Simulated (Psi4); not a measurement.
# C2H5F (SMILES CCF) at OMP2/aug-cc-pVDZ (density fitting for correlation)

What is the vertical electron affinity of C2H5F at OMP2/aug-cc-pVDZ (density fitting for correlation)? 

The calculation is run with Psi4 1.11.

### Step 1. The system as given

C2H5F has 8 atoms, charge 0, and is taken as a singlet. As SMILES, `CCF`. The coordinates come from a PBE0-D4/def2-TZVP relaxation.

Bond lengths: C1–C2 1.504 Å, C2–F3 1.386 Å, C1–H4 1.093 Å, C1–H5 1.092 Å, C1–H6 1.091 Å, C2–H7 1.094 Å, C2–H8 1.094 Å. Some angles: C1–C2–F3 110.1°, C1–C2–H7 111.6°, C1–C2–H8 111.6°, F3–C2–H7 107.4°, F3–C2–H8 107.4°, C2–C1–H4 109.9°, C2–C1–H5 110.8°, C2–C1–H6 110.8°, H7–C2–H8 108.6°, H4–C1–H5 108.4°.

### Step 2. A single-point energy at OMP2/aug-cc-pVDZ (density fitting for correlation)

Contents of job.json:

```json
{
  "schema_name": "qcschema_input",
  "schema_version": 1,
  "molecule": {
    "schema_name": "qcschema_molecule",
    "schema_version": 2,
    "symbols": ["C", "C", "F", "H", "H", "H", "H", "H"],
    "geometry": [-0.81579477, 1.07128574, -0.50002153, 0.71507237, -1.13213492, 0.43558187, 3.14318146, -0.35224495, 1.03273533, -2.72857555, 0.44862098, -0.96867361, 0.03514891, 1.88689154, -2.1928382, -0.94542998, 2.53790219, 0.94448512, 0.87683292, -2.61065664, -1.0011769, -0.10639158, -1.95775627, 2.14446121],
    "molecular_charge": 0,
    "molecular_multiplicity": 1,
    "fix_symmetry": "c1"
  },
  "driver": "energy",
  "model": {
    "method": "omp2",
    "basis": "aug-cc-pVDZ"
  },
  "keywords": {
    "puream": true,
    "e_convergence": 1e-09,
    "d_convergence": 1e-08,
    "scf_type": "pk",
    "num_frozen_docc": 3
  }
}
```

The run is started by

```sh
psi4 --qcschema job.json -n 1 --memory 1600MB
```

stdout:

```text
[...]
  Running in c1 symmetry.
[...]
  Nuclear repulsion =   79.415969169576826
[...]
  Multiplicity = 1
[...]
  Nalpha       = 13
  Nbeta        = 13
[...]
    Number of basis functions: 114
[...]
   @RHF iter   1:  -178.00950588883066   -5.76460e-01   3.48321e-03 DIIS/ADIIS
[...]
   @RHF iter  11:  -178.10367439541119   -3.35376e-12   3.52936e-09 DIIS
[...]
    Orbital Energies [Eh]
    ---------------------
    Doubly Occupied:
       1A    -26.284668     2A    -11.314480     3A    -11.233583
       4A     -1.588551     5A     -1.037823     6A     -0.863861
       7A     -0.702479     8A     -0.693654     9A     -0.653160
      10A     -0.579147    11A     -0.549488    12A     -0.509422
      13A     -0.494002
[...]
  @RHF Final Energy:  -178.10367439541119
   => Energetics <=
    Nuclear Repulsion Energy =             79.4159691695768259
    One-Electron Energy =                -402.0306507495960773
    Two-Electron Energy =                 144.5110071846080473
    Total Energy =                       -178.1036743954111898
[...]
 Multipole Moments:
 ------------------------------------------------------------------------------------
     Multipole            Electronic (a.u.)      Nuclear  (a.u.)        Total (a.u.)
 ------------------------------------------------------------------------------------
 L = 1.  Multiply by 2.5417464519 to convert [e a0] to [Debye]
 Dipole X            :          4.4962156           -5.2858605           -0.7896448
 Dipole Y            :         -0.7926363            0.6205919           -0.1720444
 Dipole Z            :          1.5697869           -1.7809000           -0.2111131
 Magnitude           :                                                    0.8352886
[...]
	Warning: cc_lambda option is changed to TRUE
	For this residual convergence, default PCG convergence is:     1.00e-07
[...]
	DF-MP2 Total Energy (a.u.)         :  -178.60895273803186
[...]
	DF-MP2 Total Energy (a.u.)         :  -178.61434383738748
[...]
	DF-OMP2 Total Energy (a.u.)        :  -178.61434383738680
[...]
```

The result, in JSON:

```text
{
 "driver": "energy",
 "model": {
  "method": "omp2",
  "basis": "aug-cc-pVDZ"
 },
 "success": true,
 "return_result": -178.6143438373868,
 "properties": {
  "calcinfo_nbasis": 114,
  "calcinfo_nmo": 114,
  "calcinfo_nalpha": 13,
  "calcinfo_nbeta": 13,
  "calcinfo_natom": 8,
  "nuclear_repulsion_energy": 79.41596916957683,
  "return_energy": -178.6143438373868,
  "scf_one_electron_energy": -402.0306507495961,
  "scf_two_electron_energy": 144.51100718460805,
  "scf_dipole_moment": [-0.7896448326091399, -0.172044405802378, -0.2111130982523517],
  "scf_total_energy": -178.1036743954112,
  "scf_iterations": 11,
  "mp2_singles_energy": 0.0,
  "mp2_doubles_energy": -0.5052783426206748,
  "mp2_correlation_energy": -0.5052783426206702,
  "mp2_total_energy": -178.60895273803186
 }
}
```

Run time: 26 s. Hardware: 1 thread of Intel Xeon 6975P-C (Granite Rapids), shared host; peak memory 0.53 GiB.

### Step 3. The doublet anion, same level

Contents of input.in:

```
memory 1600 MB

molecule {
  -1 2
  C     -0.81579477     1.07128574    -0.50002153
  C      0.71507237    -1.13213492     0.43558187
  F      3.14318146    -0.35224495     1.03273533
  H     -2.72857555     0.44862098    -0.96867361
  H      0.03514891     1.88689154    -2.19283820
  H     -0.94542998     2.53790219     0.94448512
  H      0.87683292    -2.61065664    -1.00117690
  H     -0.10639158    -1.95775627     2.14446121
  units bohr
  symmetry c1
  no_reorient
  no_com
}

set globals {
  basis           aug-cc-pVDZ
  reference       uhf
  puream          true
  e_convergence   1e-09
  d_convergence   1e-08
  scf_type        pk
  num_frozen_docc 3
  maxiter         100
}

energy('omp2')
```

The run is started by

```sh
psi4 -n 1 input.in input.out
```

input.out:

```text
[...]
  Running in c1 symmetry.
[...]
  Nuclear repulsion =   79.415969169576840
[...]
  Multiplicity = 2
[...]
  Nalpha       = 14
  Nbeta        = 13
[...]
    Number of basis functions: 114
[...]
   @UHF iter   1:  -177.81619613210285   -3.83150e-01   4.45898e-03 DIIS/ADIIS
[...]
   @UHF iter  19:  -178.06895601556974   -1.75362e-11   5.55409e-09 DIIS
[...]
   @S^2 Observed:                7.501441757E-01
[...]
    Orbital Energies [Eh]
    ---------------------
    Alpha Occupied:
       1A    -26.161675     2A    -11.180329     3A    -11.096542
       4A     -1.466348     5A     -0.904335     6A     -0.733555
       7A     -0.575721     8A     -0.568327     9A     -0.527891
      10A     -0.448411    11A     -0.412563    12A     -0.379540
      13A     -0.361467    14A      0.033769
    Alpha Virtual:
      15A      0.133661    16A      0.135213    17A      0.149016
      18A      0.173651    19A      0.216601    20A      0.228353
      21A      0.248662    22A      0.253604    23A      0.269735
      24A      0.281680    25A      0.282916    26A      0.316801
[...]
  @UHF Final Energy:  -178.06895601556974
   => Energetics <=
    Nuclear Repulsion Energy =             79.4159691695768402
    One-Electron Energy =                -405.3803652999067708
    Two-Electron Energy =                 147.8954401147601914
    Total Energy =                       -178.0689560155697393
  UHF NO Occupations:
  HONO-2 :   12  A 1.9999840
  HONO-1 :   13  A 1.9999692
  HONO-0 :   14  A 1.0000000
  LUNO+0 :   15  A 0.0000308
  LUNO+1 :   16  A 0.0000160
[...]
 Multipole Moments:
 ------------------------------------------------------------------------------------
     Multipole            Electronic (a.u.)      Nuclear  (a.u.)        Total (a.u.)
 ------------------------------------------------------------------------------------
 L = 1.  Multiply by 2.5417464519 to convert [e a0] to [Debye]
 Dipole X            :        -22.7485847           24.8158835            2.0672987
 Dipole Y            :          4.3973899           -3.2302978            1.1670921
 Dipole Z            :         -7.4074004            7.8342376            0.4268373
 Magnitude           :                                                    2.4120568
[...]
	Warning: cc_lambda option is changed to TRUE
	For this residual convergence, default PCG convergence is:     1.00e-07
[...]
	DF-SCS-MP2 Total Energy (a.u.)     :  -178.57367388950559
	DF-SOS-MP2 Total Energy (a.u.)     :  -178.57076680920383
[...]
	DF-SCS-OMP2 Total Energy (a.u.)    :  -178.57826023586878
	DF-SOS-OMP2 Total Energy (a.u.)    :  -178.53497648210606
	DF-SCS(N)-OMP2 Total Energy (a.u.) :  -178.29025990571651
[...]
	DF-OMP2 Total Energy (a.u.)        :  -178.58595194403966
[...]
```

It took 65 s on 1 thread of Intel Xeon 6975P-C (Granite Rapids), shared host; peak memory 0.53 GiB.

### Step 4. What came out

At OMP2/aug-cc-pVDZ (density fitting for correlation), 3 core orbitals frozen:

| quantity | value |
| --- | --- |
| singlet C2H5F: total energy | -178.61434 Eh |
| singlet C2H5F: HOMO energy (Hartree–Fock orbitals) | -13.44 eV |
| singlet C2H5F: LUMO energy (Hartree–Fock orbitals) | 0.97 eV |
| singlet C2H5F: HOMO–LUMO gap (Hartree–Fock orbitals) | 14.41 eV |
| singlet C2H5F: correlation energy (3 core orbitals frozen) | -510.7 mEh |
| doublet anion: total energy | -178.58595 Eh |
| doublet anion: HOMO energy (Hartree–Fock orbitals) (highest over α and β) | 0.92 eV |
| doublet anion: LUMO energy (Hartree–Fock orbitals) (lowest over α and β) | 3.64 eV |
| doublet anion: correlation energy (3 core orbitals frozen) | -517.0 mEh |
| doublet anion: ⟨S²⟩ of the reference determinant | 0.750 |
| vertical electron affinity (to the doublet anion) | -0.773 eV |

In words: The anion lies 0.77 eV (17.8 kcal/mol) above the neutral: the electron isn't bound at this level, and such a value depends on the basis. The HOMO (doublet anion) lies at positive energy, 0.92 eV: the electron is unbound at this level or held by a compact basis; values depend on the basis.
